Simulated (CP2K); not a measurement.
# [SiH3]+ (SMILES [SiH3+]) at B3LYP/6-31G(d) (spherical functions)

Aim: the energy change on altering one bond length of [SiH3]+ at B3LYP/6-31G* (spherical functions), from 2 runs. 

Program for the calculation: CP2K 2026.2.

4 further runs of the same task are left out: 3 that didn't finish, 1 set aside as unsound or not needed.

## Step 1: The system as given

The species is [SiH3]+ (4 atoms), meant as a singlet with charge +1. As SMILES, `[SiH3+]`. Geometry: relaxed at PBE0-D4/def2-TZVP.

Bond lengths: Si1–H2 1.472 Å, Si1–H3 1.472 Å, Si1–H4 1.472 Å. Angles: H2–Si1–H3 120.0°, H2–Si1–H4 120.0°, H3–Si1–H4 120.0°.

## Step 2: The energy at B3LYP/6-31G(d) (spherical functions)

Input file mol.inp:

```
&GLOBAL
 PROJECT mol
 RUN_TYPE ENERGY
 PRINT_LEVEL MEDIUM
&END GLOBAL
&FORCE_EVAL
 METHOD QUICKSTEP
 &DFT
  BASIS_SET_FILE_NAME ./6_31gs.basis
  POTENTIAL_FILE_NAME POTENTIAL
  CHARGE 1
  &QS
   METHOD GAPW
   EPS_DEFAULT 1.0E-10
  &END QS
  &MGRID
   CUTOFF 280
   REL_CUTOFF 50
   NGRIDS 4
  &END MGRID
  &POISSON
   PERIODIC NONE
   POISSON_SOLVER MULTIPOLE
  &END POISSON
  &SCF
   SCF_GUESS ATOMIC
   EPS_SCF 1.0E-07
   MAX_SCF 100
   ADDED_MOS 5
   &DIAGONALIZATION
    ALGORITHM STANDARD
   &END DIAGONALIZATION
   &MIXING
    METHOD DIRECT_P_MIXING
    ALPHA 0.4
   &END MIXING
  &END SCF
  &XC
   &XC_FUNCTIONAL
    &HYB_GGA_XC_B3LYP
    &END HYB_GGA_XC_B3LYP
   &END XC_FUNCTIONAL
   &HF
    FRACTION 0.2
    &SCREENING
     EPS_SCHWARZ 1.0E-10
    &END SCREENING
    &MEMORY
     MAX_MEMORY 1050
    &END MEMORY
   &END HF
  &END XC
  &PRINT
   &MOMENTS
    PERIODIC F
    REFERENCE COM
    MAX_MOMENT 1
   &END MOMENTS
   &MO ON
    ENERGIES T
    OCCUPATION_NUMBERS T
    NDIGITS 6
    &EACH
     QS_SCF 0
    &END EACH
    ADD_LAST NUMERIC
   &END MO
   &LOWDIN ON
   &END LOWDIN
   &HIRSHFELD OFF
   &END HIRSHFELD
   &MO_MOLDEN ON
    NDIGITS 8
   &END MO_MOLDEN
  &END PRINT
 &END DFT
 ! atoms, cell and kinds
 &SUBSYS
  &CELL
   ABC 8.3 9.3 9.2
   PERIODIC NONE
  &END CELL
  &COORD
   Si     4.090800     4.987750     4.595050
   H      4.777700     5.663150     5.708050
   H      3.972400     3.520550     4.585150
   H      3.522300     5.779450     3.491950
  &END COORD
  &KIND Si
   BASIS_SET 6-31Gs
   POTENTIAL ALL
   LEBEDEV_GRID 194
   RADIAL_GRID 100
  &END KIND
  &KIND H
   BASIS_SET 6-31Gs
   POTENTIAL ALL
   LEBEDEV_GRID 194
   RADIAL_GRID 100
  &END KIND
 &END SUBSYS
&END FORCE_EVAL
```

On the command line:

```sh
$ OMP_NUM_THREADS=1 cp2k.psmp mol.inp > mol.out
```

The log of the run:

```text
CP2K| version string:                                       CP2K version 2026.2
 CP2K| Input file name                                                   mol.inp

 GLOBAL| Basis set file name                                      ./6_31gs.basis
 GLOBAL| Potential file name                                           POTENTIAL
 GLOBAL| Coordinate file name                                      __STD_INPUT__
 GLOBAL| Method name                                                        CP2K
 GLOBAL| Project name                                                        mol
 GLOBAL| Run type                                                         ENERGY
 GLOBAL| FFT library                                                       FFTW3
 GLOBAL| Diagonalization library                                       ScaLAPACK
 GLOBAL| Global print level                                               MEDIUM
 GLOBAL| Total number of message passing processes                             1
 GLOBAL| Number of threads for this process                                    1
 GLOBAL| CPU model name                                                  UNKNOWN

 CELL| Volume [angstrom^3]:                                           710.148000
 CELL| Vector a [angstrom]:       8.300     0.000     0.000   |a| =     8.300000
 CELL| Vector b [angstrom]:       0.000     9.300     0.000   |b| =     9.300000
 CELL| Vector c [angstrom]:       0.000     0.000     9.200   |c| =     9.200000
 CELL| Angle (b,c), alpha [degree]:                                    90.000000
 CELL| Angle (a,c), beta  [degree]:                                    90.000000
 CELL| Angle (a,b), gamma [degree]:                                    90.000000
 CELL| Numerically orthorhombic:                                             YES
 CELL| Periodicity                                                          NONE

 GENERATE|  Preliminary Number of Bonds generated:                             0
 GENERATE|  Achieved consistency in connectivity generation.

 PW_GRID| Information for grid number                                          1
 PW_GRID| Cutoff [a.u.]                                                     36.8
 PW_GRID| spherical cutoff:                                                   NO
 PW_GRID|   Bounds   1              0      49                Points:          50
 PW_GRID|   Bounds   2              0      49                Points:          50
 PW_GRID|   Bounds   3              0      49                Points:          50
 PW_GRID| Volume element (a.u.^3)  0.3834E-01     Volume (a.u.^3)      4792.3163
 PW_GRID| Grid span                                                    HALFSPACE

 DFT| Spin restricted Kohn-Sham (RKS) calculation                            RKS
 DFT| Multiplicity                                                             1
 DFT| Number of spin states                                                    1
 DFT| Charge                                                                   1
 DFT| Self-interaction correction (SIC)                                       NO
 DFT| Cutoffs: density                                              1.000000E-10
 DFT|          gradient                                             1.000000E-10
 DFT|          tau                                                  1.000000E-10
 DFT|          cutoff_smoothing_range                               0.000000E+00
 DFT| XC density smoothing                                                  NONE
 DFT| XC derivatives                                                          PW

 FUNCTIONAL| HYB_GGA_XC_B3LYP:
 FUNCTIONAL| {scale=1.000, spin-unpolarized}

[... 181 lines left out ...]
  Step     Update method      Time    Convergence         Total energy    Change
[... 1 line left out ...]
  Decoupling Energy:                                               0.0981507440
[... 2 lines left out ...]
  Decoupling Energy:                                               0.0949721738
[... 1 line left out ...]
  Decoupling Energy:                                               0.0935736871
[... 1 line left out ...]
  Decoupling Energy:                                               0.0929829963
[... 1 line left out ...]
  Decoupling Energy:                                               0.0927422237
[... 1 line left out ...]
  Decoupling Energy:                                               0.0926489068
[... 1 line left out ...]
  Decoupling Energy:                                               0.0926159492
[... 1 line left out ...]
  Decoupling Energy:                                               0.0926163152
[... 1 line left out ...]
  Decoupling Energy:                                               0.0926135093
[... 1 line left out ...]
  Decoupling Energy:                                               0.0926156247
[... 1 line left out ...]
  Decoupling Energy:                                               0.0926155308
[... 1 line left out ...]
  Decoupling Energy:                                               0.0926155542
[... 1 line left out ...]
  Decoupling Energy:                                               0.0926155556
[... 2 lines left out ...]
  *** SCF run converged in    13 steps ***

  Electronic density on regular grids:        -10.7513590074        5.2486409926
  Core density on regular grids:               17.0000000000        0.0000000000
  Hard and soft densities (Lebedev):          -20.8137714294      -15.5651304169
  Total Rho_soft + Rho1_hard - Rho1_soft      -16.0000000199
  Total charge density (r-space):               0.9999999801
  Total Rho_soft + Rho0_soft (g-space):         0.9999974973

  Overlap energy of the core charge distribution:               0.00000013055720
  Self energy of the core charge distribution:               -129.89182912133572
  Core Hamiltonian energy:                                   -160.70179974239400
  Hartree energy:                                              36.31759095728638
  Exchange-correlation energy:                                 -5.27572120705663
  Hartree-Fock Exchange energy:                                -4.22622664940869

  GAPW| Exc from hard and soft atomic rho1:                   -12.23896844613298
  GAPW| local Eh = 1 center integrals:                        -14.91472033818111

  Total energy:                                              -290.93167441666554

 MO| EIGENVALUES AND OCCUPATION NUMBERS
 MO|
 MO|  Index      Eigenvalue [a.u.]        Eigenvalue [eV]             Occupation
 MO|      1             -66.462163           -1808.527440               2.000000
 MO|      2              -5.622131            -152.985975               2.000000
 MO|      3              -3.987629            -108.508913               2.000000
[... 9 lines of this table left out ...]
 MO|     13              -0.069089              -1.880011               0.000000
 MO| Sum:                                                              16.000000
 MO| E(Fermi):           -0.644869 a.u.        -17.547769 eV
 MO| Band gap:            0.257719 a.u.          7.012900 eV

 !-----------------------------------------------------------------------------!
                     Mulliken Population Analysis

 #  Atom  Element  Kind  Atomic population                           Net charge
       1     Si       1         13.239990                              0.760010
       2     H        2          0.920238                              0.079762
       3     H        2          0.919610                              0.080390
       4     H        2          0.920162                              0.079838
 # Total charge                             16.000000                  1.000000

 !-----------------------------------------------------------------------------!

 LOWDIN POPULATION ANALYSIS

 #  Atom  Element  Kind  Atomic population                           Net charge
       1     Si       1         13.211473                              0.788527
       2     H        2          0.929632                              0.070368
       3     H        2          0.929286                              0.070714
       4     H        2          0.929609                              0.070391
 # Total charge                             16.000000                  1.000000

 ELECTRIC/MAGNETIC MOMENTS
  Reference Point [Bohr]              7.73049166      9.42547540      8.68338607
  Charges
    Electronic=    -16.00000000    Core=    17.00000000    Total=     1.00000000
  Dipoles are based on the traditional operator.
  Dipole moment [Debye]
    X=  0.4914106E-03 Y= -0.2209632E-03 Z=  0.8517372E-03  Total=      0.0010079

 ENERGY| Total FORCE_EVAL ( QS ) energy [hartree]           -290.931674416665544

 MEMORY| Estimated peak process memory [MiB]                                 469

 -------------------------------------------------------------------------------
 ----                             MULTIGRID INFO                            ----
 -------------------------------------------------------------------------------
 count for grid        1:           3502          cutoff [a.u.]          140.00
 count for grid        2:            455          cutoff [a.u.]           46.67
 count for grid        3:            148          cutoff [a.u.]           15.56
 count for grid        4:             29          cutoff [a.u.]            5.19
 total gridlevel count  :           4134

 -------------------------------------------------------------------------------
 -                                                                             -
 -                                T I M I N G                                  -
 -                                                                             -
 -------------------------------------------------------------------------------
 SUBROUTINE                       CALLS  ASD         SELF TIME        TOTAL TIME
                                MAXIMUM       AVERAGE  MAXIMUM  AVERAGE  MAXIMUM
 CP2K                                 1  1.0    0.010    0.010   13.572   13.572
 qs_energies                          1  2.0    0.000    0.000   13.340   13.340
 scf_env_do_scf                       1  3.0    0.000    0.000   13.227   13.227
 scf_env_do_scf_inner_loop           13  4.0    0.001    0.001   13.227   13.227
 qs_ks_update_qs_env                 13  5.0    0.000    0.000   12.456   12.456
 rebuild_ks_matrix                   13  6.0    0.000    0.000   12.455   12.455
 qs_ks_build_kohn_sham_matrix        13  7.0    0.002    0.002   12.455   12.455
 qs_vxc_create                       13  8.0    0.000    0.000    8.121    8.121
 xc_vxc_pw_create                    13  9.0    0.051    0.051    8.121    8.121
 xc_functional_eval                 117 10.1    0.001    0.001    6.892    6.892
 libxc_lda_eval                     117 11.1    6.890    6.890    6.891    6.891
 xc_rho_set_and_dset_create          13 10.0    0.037    0.037    6.653    6.653
 fft_wrap_pw1pw2                    239 10.3    0.003    0.003    3.701    3.701
 fft_wrap_pw1pw2_140                158 11.7    0.031    0.031    3.580    3.580
 fft3d_s                            240 12.2    2.321    2.321    2.328    2.328
 -------------------------------------------------------------------------------

 -------------------------------------------------------------------------------
```

Wall time 14 s (1 thread of Arm Neoverse V1, shared host); peak memory 0.46 GiB.

(Part 1 of 2 ends here.)
